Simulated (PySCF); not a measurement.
# One shape, several levels: P2H4 (diphosphine)

We compute a comparison of 6 runs (B3LYP/STO-6G, SVWN5/STO-6G, wB97X-V/STO-6G, MP2/STO-6G, CCSDT(Q)/STO-6G, CCSDT/STO-6G) of P2H4 (diphosphine). Input form: a Python script.

Program for the calculation: PySCF 2.14.0.

2 further runs of the same task are left out: 2 set aside as unsound or not needed.

**1. The molecule**

The species is P2H4 (6 atoms), meant as a singlet with charge 0. As SMILES, `PP`. The P1–H3 distance was set to 1.706 Å, away from the relaxed value.

Bond lengths: P1–P2 2.227 Å, P1–H4 1.422 Å, P2–H5 1.422 Å, P2–H6 1.422 Å. Angles: P1–P2–H5 93.6°, P1–P2–H6 93.6°, P2–P1–H4 93.6°, H5–P2–H6 92.0°. A long bond or contact: P1–H3 1.706 Å.

**2. A single-point energy at B3LYP/STO-6G (run 1)**

run.py

```python
from pyscf import gto, dft

mol = gto.Mole()
mol.atom = '''
P      0.537516    -0.954242    -0.287755
P     -0.192784     1.143658    -0.127355
H     -0.497000    -1.521600     0.945000
H     -0.399684    -1.298342    -1.300355
H      0.675216     1.619158    -1.148355
H      0.738816     1.484158     0.891545
'''
mol.max_memory = 1860
mol.basis = 'sto-6g'
mol.spin = 0
mol.verbose = 3
mol.build()

myscf = dft.RKS(mol)
myscf.xc = 'b3lyp'
myscf.conv_tol = 1e-10
myscf.grids.level = 5
myscf.kernel()
if not myscf.converged:
    myscf = myscf.newton().run(myscf.mo_coeff, myscf.mo_occ)

e_tot = myscf.e_tot
print('E = %.10f Eh' % e_tot)
```

Started as:

```sh
$ OMP_NUM_THREADS=1 python run.py
```

The program printed:

```text
converged SCF energy = -682.638130435778
E = -682.6381304358 Eh
```

Wall time 4.2 s (1 thread of Intel Xeon Platinum 8375C at 2.90GHz (Ice Lake), shared host); peak memory 0.21 GiB.

**3. The energy at SVWN5/STO-6G (run 2)**

input.xyz

```xyz
6
H4P2
P      0.537516    -0.954242    -0.287755
P     -0.192784     1.143658    -0.127355
H     -0.497000    -1.521600     0.945000
H     -0.399684    -1.298342    -1.300355
H      0.675216     1.619158    -1.148355
H      0.738816     1.484158     0.891545
```

job.py

```python
from pyscf import gto, dft

mol = gto.Mole()
mol.atom = 'input.xyz'
mol.basis = 'sto-6g'
mol.max_memory = 1860
mol.charge = 0
mol.verbose = 3
mol.build()

myscf = dft.RKS(mol, xc='svwn')
myscf.conv_tol = 1e-10
myscf.grids.level = 5
myscf.kernel()
if not myscf.converged:
    myscf = myscf.newton().run(myscf.mo_coeff, myscf.mo_occ)

etot = myscf.e_tot
print('E = %.10f Eh' % etot)
```

Started as:

```sh
$ OMP_NUM_THREADS=1 python job.py
```

The program printed:

```text
converged SCF energy = -679.96594237278
E = -679.9659423728 Eh
```

Run time: 3 s. Hardware: 1 thread of Intel Xeon Platinum 8375C at 2.90GHz (Ice Lake), shared host; peak memory 0.14 GiB.

**4. A single-point energy at wB97X-V/STO-6G (run 3)**

run.py

```python
from pyscf import gto, dft

system = gto.M(
    atom=[
    ('P', (0.537516, -0.954242, -0.287755)),
    ('P', (-0.192784, 1.143658, -0.127355)),
    ('H', (-0.497000, -1.521600, 0.945000)),
    ('H', (-0.399684, -1.298342, -1.300355)),
    ('H', (0.675216, 1.619158, -1.148355)),
    ('H', (0.738816, 1.484158, 0.891545)),
],
    verbose=3,
    spin=0,
    max_memory=1860,
    basis='sto-6g',
)

calc0 = dft.RKS(system, xc='wb97x-v')
calc0.conv_tol = 1e-10
calc0.nlcgrids.level = 1
calc0.grids.level = 5
calc0.kernel()
if not calc0.converged:
    calc0 = calc0.newton().run(calc0.mo_coeff, calc0.mo_occ)

energy = calc0.e_tot
print(f'total energy: {energy:.8f} hartree')
```

Started as:

```sh
$ OMP_NUM_THREADS=1 python run.py
```

The program printed:

```text
converged SCF energy = -682.520484947273
total energy: -682.52048495 hartree
```

Run time: 39 s. Hardware: 1 thread of Intel Xeon Platinum 8375C at 2.90GHz (Ice Lake), shared host; peak memory 0.21 GiB.

Runs 4 to 5 aren't shown in full; the table further down has their settings and results.

**5. The energy at CCSDT/STO-6G (run 6)**

start.xyz

```xyz
6

P      0.537516    -0.954242    -0.287755
P     -0.192784     1.143658    -0.127355
H     -0.497000    -1.521600     0.945000
H     -0.399684    -1.298342    -1.300355
H      0.675216     1.619158    -1.148355
H      0.738816     1.484158     0.891545
```

job.py

```python
from pyscf import gto, cc

mol = gto.Mole()
mol.atom = 'start.xyz'
mol.max_memory = 1860
mol.charge = 0
mol.verbose = 3
mol.basis = 'sto-6g'
mol.build()

myscf = mol.RHF()
myscf.conv_tol = 1e-10
myscf.kernel()
if not myscf.converged:
    myscf = myscf.newton().run(myscf.mo_coeff, myscf.mo_occ)

mycc = cc.CCSDT(myscf, frozen=10)
mycc.kernel()
e_tot = mycc.e_tot
print('E = %.10f Eh' % e_tot)
```

Started as:

```sh
$ OMP_NUM_THREADS=1 python job.py
```

The program printed:

```text
converged SCF energy = -681.351791150651
_make_eris_incore_RCCSDT

WARN: A large `blksize` is being used, which may cause large memory consumption
      for storing contraction intermediates. If memory is sufficient, consider using
      `pyscf.cc.rccsdt_highm.RCCSDT` instead.

RCCSDT converged
E(RCCSDT) = -681.4786277353028   E_corr = -0.1268365846521716
E_corr(same-spin) = -0.0025097852819964
E_corr(oppo-spin) = -0.124326799370175
E = -681.4786277353 Eh
```

Wall time 1.4 s (1 thread of Intel Xeon Platinum 8375C at 2.90GHz (Ice Lake), shared host); peak memory 0.12 GiB.

**6. Overview of the runs**

```tsv
run	level	nlc grid	integration grid	energy (Eh)	dipole moment (D) of the reference	HOMO energy (eV)	LUMO energy (eV)	wall time
1	B3LYP/STO-6G	–	5	-682.638130	0.36	-3.59	4.36	4.2 s
2	SVWN5/STO-6G	–	5	-679.965942	0.32	-2.32	3.69	3 s
3	wB97X-V/STO-6G	1	5	-682.520485	0.33	-6.08	7.09	39 s
4	MP2/STO-6G	–	–	-681.437403	0.36	-6.57	9.26	0.97 s
5	CCSDT(Q)/STO-6G	–	–	-681.478678	0.36	-6.57	9.26	1.9 s
6	CCSDT/STO-6G	–	–	-681.478628	0.36	-6.57	9.26	1.4 s
```

**7. Summary of results**

| quantity | value |
| --- | --- |
| run 6: total energy | -681.47863 Eh |
| run 6: dipole moment (Hartree–Fock density) | 0.36 D |
| run 6: HOMO energy (Hartree–Fock orbitals) | -6.57 eV |
| run 6: LUMO energy (Hartree–Fock orbitals) | 9.26 eV |
| run 6: HOMO–LUMO gap (Hartree–Fock orbitals) | 15.83 eV |
| run 6: correlation energy (10 core orbitals frozen) | -126.8 mEh |
| run 6: T1 diagnostic | 0.008 |

What this shows: Over runs 1, 2, 3 the dipole moment (its size) runs from 0.32 D (SVWN5/STO-6G) to 0.36 D (B3LYP/STO-6G). Over runs 1, 2, 3 the HOMO–LUMO gap runs from 6.01 eV (SVWN5/STO-6G) to 13.17 eV (wB97X-V/STO-6G). Totals of different functionals can't be ranked against each other. In runs 1, 2, 3, 4, 5, 6 the basis is minimal, so the values are rough. All runs together took 50 s, the longest 39 s.
